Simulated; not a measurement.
Input for the program: R-PBE0/def2-TZVPPD on CH4 (SMILES C). Files ending in .json are basis or fitting sets from the Basis Set Exchange.

Input:
```yaml
crystal:
  periodic: [false, false, false]
  atoms:
    - {symbol: C, position_ang: [-0.02142497, 0.03546985, -0.09519288]}
    - {symbol: H, position_ang: [0.41186808, 0.57223824, 0.74711636]}
    - {symbol: H, position_ang: [-1.10861543, 0.07947840, -0.03701104]}
    - {symbol: H, position_ang: [0.30772096, 0.49173539, -1.02770916]}
    - {symbol: H, position_ang: [0.30161639, -1.00491867, -0.07010765]}
basis:
  gaussian:
    orbitals: def2-TZVPPD.json
hamiltonian:
  xc: {name: PBE0}
scf: {lower_state_search: off}
```

Q: Predict the final total energy.

A: -40.4754 hartree.
